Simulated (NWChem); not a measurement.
# C2H3ClF2 (2-chloro-1,1-difluoroethane): levels of theory compared

Wanted: a comparison of 5 runs (HF/STO-3G, HF/3-21G, B3LYP/6-31G*, wB97X/def2-SVP) of C2H3ClF2 (2-chloro-1,1-difluoroethane). 

The results are computed with NWChem 7.3.0.

## 1. The system as given

C2H3ClF2: 8 atoms, total charge 0, spin state singlet. As SMILES, `FC(F)CCl`. The coordinates come from a GFN2-xTB relaxation. This is one conformer, not always the lowest.

Bond lengths: F1–C2 1.349 Å, C2–F3 1.356 Å, C2–C4 1.522 Å, C4–Cl5 1.777 Å, C2–H6 1.100 Å, C4–H7 1.090 Å, C4–H8 1.091 Å. Some angles: F1–C2–F3 106.2°, F1–C2–C4 111.3°, F3–C2–C4 109.4°, C2–C4–Cl5 110.0°, F1–C2–H6 108.2°, F3–C2–H6 108.1°, C4–C2–H6 113.4°, C2–C4–H7 109.3°, C2–C4–H8 109.9°, Cl5–C4–H7 108.5°.

## 2. Energy and forces at HF/STO-3G (run 1)

File sp.nw:

```
start sp
title "C2H3ClF2 hf"
memory 2200 mb

geometry units bohr noautosym nocenter noautoz
   F   -1.02944720   0.36517068   3.11234113
   C    0.68956106   0.05584141   1.25587419
   F    1.97234495  -2.08952687   1.81980626
   C   -0.58413324  -0.24059993  -1.30632988
   Cl  -1.62414402   2.75051527  -2.42312022
   H    2.02567302   1.64734985   1.33520489
   H    0.77097046  -1.00660041  -2.65534866
   H   -2.22080614  -1.48216889  -1.13844661
end

basis spherical bse
   * library STO-3G
end

scf
   thresh 1e-08
   maxiter 80
   noprint "final vectors analysis"
end

task scf gradient
```

The run is started by

```
nwchem sp.nw > sp.out
```

The log of the run:

```text
[...]
  functions       =    32
[...]
  wavefunction    = RHF
[...]
         Total SCF energy =   -727.205621801877
      One-electron energy =  -1470.281933589198
      Two-electron energy =    511.631032532275
 Nuclear repulsion energy =    231.445279255046
        Time for solution =      1.6s
[...]
                         RHF ENERGY GRADIENTS
    atom               coordinates                        gradient
                 x          y          z           x          y          z
   1 F      -1.029447   0.365171   3.112341    0.030104  -0.008414  -0.024557
   2 C       0.689561   0.055841   1.255874   -0.020062  -0.007573  -0.016071
   3 F       1.972345  -2.089527   1.819806   -0.018278   0.029870  -0.002432
   4 C      -0.584133  -0.240600  -1.306330    0.003705   0.011824   0.020713
   5 Cl     -1.624144   2.750515  -2.423120    0.008493  -0.018706   0.009318
   6 H       2.025673   1.647350   1.335205   -0.004303  -0.009987   0.010275
   7 H       0.770970  -1.006600  -2.655349    0.002141   0.001668   0.001194
   8 H      -2.220806  -1.482169  -1.138447   -0.001800   0.001317   0.001559
[...]
```

Wall time 2.5 s (1 thread of Intel Xeon Platinum 8488C (Sapphire Rapids), shared host); peak memory 0.099 GiB.

## 3. Energy and gradient at HF/3-21G (run 2)

File c2h3clf2.xyz:

```xyz
8

F     -0.544760     0.193240     1.646980
C      0.364900     0.029550     0.664580
F      1.043720    -1.105730     0.963000
C     -0.309110    -0.127320    -0.691280
Cl    -0.859460     1.455510    -1.282260
H      1.071940     0.871740     0.706560
H      0.407980    -0.532670    -1.405150
H     -1.175200    -0.784330    -0.602440
```

File run.py:

```python
from ase.io import read
from ase.calculators.nwchem import NWChem

mol = read('c2h3clf2.xyz')

calc = NWChem(
    label='c2h3clf2',
    theory='scf',
    memory='2200 mb',
    basis='3-21G',
    basispar='spherical bse',
    scf={'nopen': '0', 'rhf': None, 'thresh': '1e-08', 'maxiter': '80'},
)
mol.calc = calc

forces = mol.get_forces()
print("Total energy (eV):", round(mol.get_potential_energy(), 6))
print("forces (eV/A):")
for s, f in zip(mol.symbols, forces):
    print(f"{s:2s} {f[0]:10.5f} {f[1]:10.5f} {f[2]:10.5f}")
print("dipole (e A):", mol.get_dipole_moment().round(4))
```

The run is started by

```
export ASE_NWCHEM_COMMAND="nwchem PREFIX.nwi > PREFIX.nwo"
python run.py
```

The log of the run:

```text
Total energy (eV): -19922.71469
forces (eV/A):
F    -1.01235    0.33327    0.53556
C     0.98381    1.16882   -0.41091
F     0.47725   -0.93331   -0.17581
C     0.79920   -2.12779    0.69142
Cl   -0.66026    1.68510   -0.64864
H    -0.67502   -0.66458   -0.34916
H    -0.39739    0.22173    0.38258
H     0.48476    0.31681   -0.02499
dipole (e A): [ 0.1923 -0.129  -0.258 ]
```

The calculator wrote c2h3clf2.nwi:

```
title "c2h3clf2"

permanent_dir c2h3clf2

scratch_dir c2h3clf2

start c2h3clf2

geometry units angstrom nocenter noautosym noautoz
  F  -5.4476000000000002e-01 1.9324000000000000e-01 1.6469800000000001e+00
  C  3.6490000000000000e-01 2.9550000000000000e-02 6.6457999999999995e-01
  F  1.0437200000000000e+00 -1.1057300000000001e+00 9.6299999999999997e-01
  C  -3.0911000000000000e-01 -1.2731999999999999e-01 -6.9128000000000001e-01
  Cl -8.5946000000000000e-01 1.4555100000000001e+00 -1.2822600000000000e+00
  H  1.0719399999999999e+00 8.7173999999999996e-01 7.0655999999999997e-01
  H  4.0798000000000001e-01 -5.3266999999999998e-01 -1.4051499999999999e+00
  H  -1.1752000000000000e+00 -7.8432999999999997e-01 -6.0243999999999998e-01
end

memory 2200 mb

basis spherical bse noprint
   * library 3-21G
end

scf
  nopen 0
  rhf
  thresh 1e-08
  maxiter 80
end

task scf gradient
```

c2h3clf2.nwo:

```text
Northwest Computational Chemistry Package (NWChem) 7.3.0
             --------------------------------------------------------

           Job information
           ---------------

    nwchem branch   = 7.3.0
    use scalapack   = T
    input           = c2h3clf2.nwi
    prefix          = c2h3clf2.
    data base       = c2h3clf2/c2h3clf2.db
    status          = startup
    nproc           =        1

           Memory information
           ------------------

[... 5 lines left out ...]
    hardfail = no
[... 128 lines left out ...]
 Total energy =    -733.132427
[... 8 lines left out ...]
         Quadratically convergent ROHF
[... 15 lines left out ...]
       Final RHF  results
[... 4 lines left out ...]
      Two-electron energy =    510.011576461883
[... 44 lines left out ...]
                       ROHF Final Molecular Orbital Analysis
[... 247 lines left out ...]
                 ----------------------------------------
                 |  Time  |  1-e(secs)   |  2-e(secs)   |
                 ----------------------------------------
                 |  CPU   |       0.00   |       0.40   |
                 ----------------------------------------
                 |  WALL  |       0.00   |       0.40   |
                 ----------------------------------------

 Task  times  cpu:        2.4s     wall:        2.4s
 Total times  cpu:        2.4s     wall:        2.4s
```

Wall time 3.6 s (1 thread of Intel Xeon Platinum 8488C (Sapphire Rapids), shared host); peak memory 0.097 GiB.

Runs 3 to 4 aren't shown in full; the table further down has their settings and results.

## 4. Energy and gradient at wB97X/def2-SVP (run 5)

File geom.nw:

```
start geom
memory stack 880 mb heap 220 mb global 1100 mb

geometry units angstrom noautosym nocenter noautoz
 F       -0.544760       0.193240       1.646980
 C        0.364900       0.029550       0.664580
 F        1.043720      -1.105730       0.963000
 C       -0.309110      -0.127320      -0.691280
 Cl      -0.859460       1.455510      -1.282260
 H        1.071940       0.871740       0.706560
 H        0.407980      -0.532670      -1.405150
 H       -1.175200      -0.784330      -0.602440
end

basis spherical bse
 F library def2-SVP
 C library def2-SVP
 Cl library def2-SVP
 H library def2-SVP
end

dft
 xc wb97x
 grid xfine
 convergence energy 1e-08
 maxiter 100
 mulliken
end

task dft gradient
```

The run is started by

```
nwchem geom.nw > geom.out
```

The log of the run:

```text
[...]
          Wavefunction type:  closed shell.
          No. of atoms     :     8
          No. of electrons :    50
[...]
          Charge           :     0
          Spin multiplicity:     1
[...]
          AO basis - number of functions:    89
[...]
              XC Information
              --------------
                       wb97x  Method XC Functional
                     Hartree-Fock (Exact) Exchange  1.000
                         wb97x Exchange Functional  1.000
                      wb97x Correlation Functional  1.000
[...]
 d= 0,ls=0.0,diis     1   -737.3620256184 -9.69D+02  1.23D-02  1.06D+00     5.8
[...]
 d= 0,ls=0.0,diis    10   -737.4804516946 -1.36D-09  3.53D-07  5.58D-10    59.4
         Total DFT energy =     -737.480451694638
      One electron energy =    -1478.249114576756
           Coulomb energy =      570.423077216333
    Exchange-Corr. energy =      -61.099710201527
 Nuclear repulsion energy =      231.445295867312
[...]
  wavefunction    = closed shell
[...]
                         DFT ENERGY GRADIENTS
    atom               coordinates                        gradient
                 x          y          z           x          y          z
   1 F      -1.029447   0.365171   3.112341    0.004247  -0.003667   0.002787
   2 C       0.689561   0.055841   1.255874   -0.000134   0.005619  -0.005305
   3 F       1.972345  -2.089527   1.819806   -0.000514   0.002145   0.005161
   4 C      -0.584133  -0.240600  -1.306330   -0.003096  -0.010115  -0.007587
   5 Cl     -1.624144   2.750515  -2.423120    0.000417   0.001489  -0.000314
   6 H       2.025673   1.647350   1.335205   -0.000538  -0.002359   0.003135
   7 H       0.770970  -1.006600  -2.655348   -0.002936   0.002507   0.003039
   8 H      -2.220806  -1.482169  -1.138447    0.002554   0.004382  -0.000915
[...]
```

It took 79 s on 1 thread of Intel Xeon Platinum 8488C (Sapphire Rapids), shared host; peak memory 0.14 GiB.

## 5. The series

```csv
run,level,Cartesian functions,iteration cap,energy (Eh),dipole moment (D),largest force (eV/Å),wall time
1,HF/STO-3G,no,80,-727.205622,1.48,2.044,2.5 s
2,HF/3-21G,no,80,-732.146267,1.67,2.376,3.6 s
3,B3LYP/6-31G* (Cartesian functions),yes,100,-737.888837,–,0.691,35 s
4,B3LYP/6-31G* (spherical functions),no,100,-737.882139,1.27,0.678,34 s
5,wB97X/def2-SVP,no,100,-737.480452,1.36,0.669,79 s
```

## 6. Results

```
                       quantity          value
            run 5: total energy  -737.48045 Eh
           run 5: dipole moment         1.36 D
             run 5: HOMO energy      -11.26 eV
             run 5: LUMO energy        3.20 eV
           run 5: HOMO–LUMO gap       14.46 eV
run 5: largest force on an atom     0.669 eV/Å
```

In words: Over runs 1, 2, 4, 5 the dipole moment (its size) runs from 1.27 D (B3LYP/6-31G*) to 1.67 D (HF/3-21G). The two ends differ in method and basis. Over runs 2, 4, 5 the HOMO–LUMO gap runs from 8.90 eV (B3LYP/6-31G*) to 17.38 eV (HF/3-21G). Totals of different functionals can't be ranked against each other. In run 1 the basis is minimal, so the values are rough. All runs together took 2.6 min, the longest 79 s.
